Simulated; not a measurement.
We consider cubic perovskite CsSnBr3, described by r²SCAN-D4 (plane waves, PAW).

Settings: plane-wave cutoff 560 eV, 6×6×6 k mesh, Fermi–Dirac smearing 0.01 eV, scalar-relativistic PAW data made under PBE.

Response to compression and expansion:

| V (Å³/atom) | P (GPa) | direct gap at Γ (eV) | smallest gap on the k mesh (eV) |
|---|---|---|---|
| 36.764 | 1.62 | 5.934 | 0.190 |
| 37.546 | 1.02 | 5.889 | 0.325 |
| 38.329 | 0.48 | 5.847 | 0.452 |
| 39.111 | 0.00 | 5.806 | 0.572 |
| 39.893 | -0.43 | 5.768 | 0.684 |
| 40.675 | -0.81 | 5.731 | 0.790 |
| 41.457 | -1.17 | 5.695 | 0.890 |

The fundamental gap (0.55 eV at the equilibrium volume, with added k points) lies elsewhere than Γ–Γ.

Note: the relaxation could not lower the start's symmetry, so the cell can be a saddle point above a distorted one.

Spin–orbit coupling is not included.

The program is a first-principles code.
